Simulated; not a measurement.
**Cubic perovskite KNbO3 (cubic high-temperature phase)**

Level of theory: r²SCAN (plane waves, PAW).

Run with plane-wave cutoff 600 eV, 6×6×6 k mesh, finite displacements, no spin polarisation, scalar-relativistic PAW data made under PBE.

Cell: measured lattice: a = 4.020 Å, b = 4.020 Å, c = 4.020 Å, α = 90.00°, β = 90.00°, γ = 90.00°.

```json
{
 "electronic dielectric constant ε∞": "5.79"
}
```

Note: the run finds an imaginary mode (251i cm⁻¹), so the cell is a saddle point at this level; the cell isn't this level's own, so it is under some stress, which shifts stiffness and frequencies.

Computing time: very roughly 2.3 core-minutes.

The program is a quantum-chemistry and plane-wave code.
